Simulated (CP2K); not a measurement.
**C3HN (cyanoacetylene): levels of theory compared**

We compute a comparison of 3 runs (Pade/SZV-MOLOPT-SR-GTH, PBE/TZV2P-MOLOPT-PBE-GTH, revPBE-D3(BJ)/TZV2P-MOLOPT-PBE-GTH) of C3HN (cyanoacetylene). 

The calculation is run with CP2K 2026.2.

### 1 The system as given

C3HN has 5 atoms, charge 0, and is taken as a singlet. SMILES: `C#CC#N`. The coordinates come from a PBE0-D4/def2-TZVP relaxation.

Bond lengths: C1–C2 1.201 Å, C2–C3 1.369 Å, C3–N4 1.154 Å, C1–H5 1.066 Å. Angles: C1–C2–C3 180.0°, C2–C3–N4 180.0°, C2–C1–H5 179.9°.

### 2 A single-point energy at Pade/SZV-MOLOPT-SR-GTH (core potential) (run 1)

molecule.xyz

```xyz
5

C     -0.137800     1.253000     0.148800
C     -0.000300     0.068900     0.002100
C      0.157500    -1.280600    -0.165000
N      0.291100    -2.418400    -0.305600
H     -0.260600     2.303500     0.278300
```

calc.inp

```
&GLOBAL
 PROJECT_NAME calc
 RUN_TYPE ENERGY
 PRINT_LEVEL MEDIUM
&END GLOBAL
&FORCE_EVAL
 METHOD Quickstep
 &DFT
  BASIS_SET_FILE_NAME BASIS_MOLOPT
  POTENTIAL_FILE_NAME GTH_POTENTIALS
  &QS
   METHOD GPW
   EPS_DEFAULT 1.0E-10
  &END QS
  &MGRID
   CUTOFF 400
   REL_CUTOFF 50
   NGRIDS 4
  &END MGRID
  &POISSON
   PERIODIC NONE
   POISSON_SOLVER WAVELET
  &END POISSON
  &SCF
   SCF_GUESS ATOMIC
   EPS_SCF 1.0E-06
   MAX_SCF 40
   &OT
    MINIMIZER DIIS
    PRECONDITIONER FULL_ALL
   &END OT
   &OUTER_SCF
    EPS_SCF 1.0E-06
    MAX_SCF 10
   &END OUTER_SCF
  &END SCF
  &XC
   &XC_FUNCTIONAL PADE
   &END XC_FUNCTIONAL
  &END XC
  &PRINT
   &MOMENTS
    PERIODIC F
    REFERENCE COM
    MAX_MOMENT 1
   &END MOMENTS
   &MO_CUBES
    NLUMO 5
    NHOMO -1
    WRITE_CUBE F
   &END MO_CUBES
   &HIRSHFELD OFF
   &END HIRSHFELD
  &END PRINT
 &END DFT
 &SUBSYS
  &CELL
   ABC 14.7 14.7 14.7
   PERIODIC NONE
  &END CELL
  &TOPOLOGY
   COORD_FILE_NAME molecule.xyz
   COORD_FILE_FORMAT XYZ
   &CENTER_COORDINATES
   &END CENTER_COORDINATES
  &END TOPOLOGY
  &KIND C
   BASIS_SET SZV-MOLOPT-SR-GTH-q4
   POTENTIAL GTH-PADE-q4
  &END KIND
  &KIND N
   BASIS_SET SZV-MOLOPT-SR-GTH-q5
   POTENTIAL GTH-PADE-q5
  &END KIND
  &KIND H
   BASIS_SET SZV-MOLOPT-SR-GTH-q1
   POTENTIAL GTH-PADE-q1
  &END KIND
 &END SUBSYS
&END FORCE_EVAL
```

On the command line:

```sh
$ OMP_NUM_THREADS=1 cp2k.psmp calc.inp > calc.out
```

Log:

```text
CP2K| version string:                                       CP2K version 2026.2
[...]
 GLOBAL| Method name                                                        CP2K
[...]
 GLOBAL| Run type                                                         ENERGY
[...]
 DFT| Spin restricted Kohn-Sham (RKS) calculation                            RKS
 DFT| Multiplicity                                                             1
[...]
 DFT| Charge                                                                   0
[...]
 FUNCTIONAL| PADE:
 QS| Method:                                                                 GPW
[...]
 QS| Density cutoff [a.u.]:                                                200.0
[...]
 QS| Relative density cutoff [a.u.]:                                        25.0
[...]
                             - Atoms:                                          5
[...]
                             - Spherical basis functions:                     17
[...]
 Number of electrons:                                                         18
[...]
     1 OT DIIS     0.15E+00    5.8     0.45505708       -25.6839435422 -2.57E+01
[...]
    27 OT DIIS     0.15E+00    4.9     0.00000055       -27.3315224950 -1.25E-10
  *** SCF run converged in    27 steps ***
[...]
  Overlap energy of the core charge distribution:               0.00004532363833
  Self energy of the core charge distribution:                -64.61500860562370
  Core Hamiltonian energy:                                     19.69020786717832
  Hartree energy:                                              25.34156024699757
  Exchange-correlation energy:                                 -7.74832732723161
  Total energy:                                               -27.33152249504109
[...]
 HOMO - LUMO gap [eV] :    6.198733
 ENERGY| Total FORCE_EVAL ( QS ) energy [hartree]            -27.331522495041092
[...]
```

Wall time 5.6 min (1 thread of Arm Neoverse N1, shared host); peak memory 1.7 GiB.

### 3 The energy at PBE/TZV2P-MOLOPT-PBE-GTH (core potential) (run 2)

job.inp

```
&GLOBAL
    PROJECT_NAME job
    RUN_TYPE ENERGY
    PRINT_LEVEL MEDIUM
&END GLOBAL

&FORCE_EVAL
    METHOD Quickstep
    &DFT
        BASIS_SET_FILE_NAME BASIS_MOLOPT_UZH
        POTENTIAL_FILE_NAME POTENTIAL_UZH
        &QS
            METHOD GPW
            EPS_DEFAULT 1.0E-10
        &END QS
        &MGRID
            CUTOFF 400
            REL_CUTOFF 50
            NGRIDS 4
        &END MGRID
        &POISSON
            PERIODIC NONE
            POISSON_SOLVER WAVELET
        &END POISSON
        &SCF
            SCF_GUESS ATOMIC
            EPS_SCF 1.0E-06
            MAX_SCF 100
            ADDED_MOS 3
            &DIAGONALIZATION
                ALGORITHM STANDARD
            &END DIAGONALIZATION
            &MIXING
                METHOD DIRECT_P_MIXING
                ALPHA 0.4
            &END MIXING
        &END SCF
        &XC
            &XC_FUNCTIONAL PBE
            &END XC_FUNCTIONAL
        &END XC
        &PRINT
            &MOMENTS
                PERIODIC F
                REFERENCE COM
                MAX_MOMENT 1
            &END MOMENTS
            &MO ON
                ENERGIES T
                OCCUPATION_NUMBERS T
                NDIGITS 6
                &EACH
                    QS_SCF 0
                &END EACH
                ADD_LAST NUMERIC
            &END MO
            &HIRSHFELD OFF
            &END HIRSHFELD
        &END PRINT
    &END DFT
    &SUBSYS
        &CELL
            ABC 14.7 14.7 14.7
            PERIODIC NONE
        &END CELL
        &COORD
            C      7.196950     8.660450     7.512450
            C      7.334450     7.476350     7.365750
            C      7.492250     6.126850     7.198650
            N      7.625850     4.989050     7.058050
            H      7.074150     9.710950     7.641950
        &END COORD
        &KIND C
            BASIS_SET TZV2P-MOLOPT-PBE-GTH-q4
            POTENTIAL GTH-PBE-q4
        &END KIND
        &KIND N
            BASIS_SET TZV2P-MOLOPT-PBE-GTH-q5
            POTENTIAL GTH-PBE-q5
        &END KIND
        &KIND H
            BASIS_SET TZV2P-MOLOPT-PBE-GTH-q1
            POTENTIAL GTH-PBE-q1
        &END KIND
    &END SUBSYS
&END FORCE_EVAL
```

On the command line:

```sh
$ OMP_NUM_THREADS=1 cp2k.psmp -i job.inp > job.out 2>&1
```

Log:

```text
CP2K| version string:                                       CP2K version 2026.2
[...]
 GLOBAL| Method name                                                        CP2K
[...]
 GLOBAL| Run type                                                         ENERGY
[...]
 DFT| Spin restricted Kohn-Sham (RKS) calculation                            RKS
 DFT| Multiplicity                                                             1
[...]
 DFT| Charge                                                                   0
[...]
 FUNCTIONAL| PBE:
 QS| Method:                                                                 GPW
[...]
 QS| Density cutoff [a.u.]:                                                200.0
[...]
 QS| Relative density cutoff [a.u.]:                                        25.0
[...]
                             - Atoms:                                          5
[...]
                             - Spherical basis functions:                    130
[...]
 Number of electrons:                                                         18
[...]
     1 P_Mix/Diag. 0.40E+00    9.5     0.78252519       -26.9605570654 -2.70E+01
[...]
    22 DIIS/Diag.  0.82E-06    8.5     0.00000074       -27.4895932765 -5.73E-12
  *** SCF run converged in    22 steps ***
[...]
  Overlap energy of the core charge distribution:               0.00002332923702
  Self energy of the core charge distribution:                -66.24896491524564
  Core Hamiltonian energy:                                     19.99866243357641
  Hartree energy:                                              26.67481951913581
  Exchange-correlation energy:                                 -7.91413364324814
  Total energy:                                               -27.48959327654453
[...]
 ENERGY| Total FORCE_EVAL ( QS ) energy [hartree]            -27.489593276544532
[...]
```

It took 3.2 min on 1 thread of Arm Neoverse N1, shared host; peak memory 1.9 GiB.

### 4 A single-point energy at revPBE-D3(BJ)/TZV2P-MOLOPT-PBE-GTH (core potential) (run 3)

job.inp, as its differences from that of step 3:

```diff
@@ -7,3 +7,3 @@
 &FORCE_EVAL
-    METHOD Quickstep
+    METHOD QUICKSTEP
     &DFT
@@ -24,2 +24,3 @@
         &END POISSON
+        ! SCF settings
         &SCF
@@ -28,3 +29,3 @@
             MAX_SCF 100
-            ADDED_MOS 3
+            ADDED_MOS 10
             &DIAGONALIZATION
@@ -38,4 +39,16 @@
         &XC
-            &XC_FUNCTIONAL PBE
+            &XC_FUNCTIONAL
+                &PBE
+                    PARAMETRIZATION REVPBE
+                &END PBE
             &END XC_FUNCTIONAL
+            &VDW_POTENTIAL
+                POTENTIAL_TYPE PAIR_POTENTIAL
+                &PAIR_POTENTIAL
+                    TYPE DFTD3(BJ)
+                    PARAMETER_FILE_NAME dftd3.dat
+                    REFERENCE_FUNCTIONAL revPBE
+                    R_CUTOFF 15
+                &END PAIR_POTENTIAL
+            &END VDW_POTENTIAL
         &END XC
@@ -66,7 +79,8 @@
         &COORD
-            C      7.196950     8.660450     7.512450
-            C      7.334450     7.476350     7.365750
-            C      7.492250     6.126850     7.198650
-            N      7.625850     4.989050     7.058050
-            H      7.074150     9.710950     7.641950
+            SCALED T
+            C    0.48958844   0.58914626   0.51105102
+            C    0.49894218   0.50859524   0.50107143
+            C    0.50967687   0.41679252   0.48970408
+            N    0.51876531   0.33939116   0.48013946
+            H    0.48123469   0.66060884   0.51986054
         &END COORD
```

On the command line:

```sh
$ OMP_NUM_THREADS=1 cp2k.psmp -i job.inp -o job.out
```

Log:

```text
CP2K| version string:                                       CP2K version 2026.2
[...]
 GLOBAL| Method name                                                        CP2K
[...]
 GLOBAL| Run type                                                         ENERGY
[...]
 DFT| Spin restricted Kohn-Sham (RKS) calculation                            RKS
 DFT| Multiplicity                                                             1
[...]
 DFT| Charge                                                                   0
[...]
 FUNCTIONAL| PBE:
[...]
 QS| Method:                                                                 GPW
[...]
 QS| Density cutoff [a.u.]:                                                200.0
[...]
 QS| Relative density cutoff [a.u.]:                                        25.0
[...]
                             - Atoms:                                          5
[...]
                             - Spherical basis functions:                    130
[...]
 Number of electrons:                                                         18
[...]
     1 P_Mix/Diag. 0.40E+00    9.7     0.78013013       -27.0046823167 -2.70E+01
[...]
  *** SCF run converged in    22 steps ***
[...]
  Overlap energy of the core charge distribution:               0.00002332924356
  Self energy of the core charge distribution:                -66.24896491524564
  Core Hamiltonian energy:                                     20.03555499078460
  Hartree energy:                                              26.64871506494477
  Exchange-correlation energy:                                 -7.96648778746073
  Dispersion energy:                                           -0.00750098579201
  Total energy:                                               -27.53866030352546
[...]
 ENERGY| Total FORCE_EVAL ( QS ) energy [hartree]            -27.538660303525461
[...]
```

Run time: 3.3 min. Hardware: 1 thread of Arm Neoverse N1, shared host; peak memory 1.9 GiB.

### 5 All runs side by side

| run | level | core potential | iteration cap | energy (Eh) | dipole moment (D) | HOMO energy (eV) | LUMO energy (eV) | wall time |
| --- | --- | --- | --- | --- | --- | --- | --- | --- |
| 1 | Pade/SZV-MOLOPT-SR-GTH (core potential) | GTH-PADE | 40 | -27.331522 | 3.65 | -7.99 | -1.79 | 5.6 min |
| 2 | PBE/TZV2P-MOLOPT-PBE-GTH (core potential) | GTH-PBE | 100 | -27.489593 | 3.76 | -7.85 | -2.56 | 3.2 min |
| 3 | revPBE-D3(BJ)/TZV2P-MOLOPT-PBE-GTH (core potential) | GTH-PBE | 100 | -27.538660 | 3.75 | -7.79 | -2.49 | 3.3 min |

### 6 What came out

| quantity | value |
| --- | --- |
| run 3: total energy | -27.53866 Eh |
| run 3: dipole moment | 3.75 D |
| run 3: HOMO energy | -7.79 eV |
| run 3: LUMO energy | -2.49 eV |
| run 3: HOMO–LUMO gap | 5.30 eV |
| run 3: dispersion energy | -19.69 kJ/mol |

**Reading.** The dipole moment (its size) runs from 3.65 D (Pade/SZV-MOLOPT-SR-GTH) to 3.76 D (PBE/TZV2P-MOLOPT-PBE-GTH). The two ends differ in method and basis. The HOMO–LUMO gap runs from 5.29 eV (PBE/TZV2P-MOLOPT-PBE-GTH) to 6.20 eV (Pade/SZV-MOLOPT-SR-GTH). Totals of different functionals can't be ranked against each other. In run 1 the basis is minimal, so the values are rough. All runs together took 12 min, the longest 5.6 min.
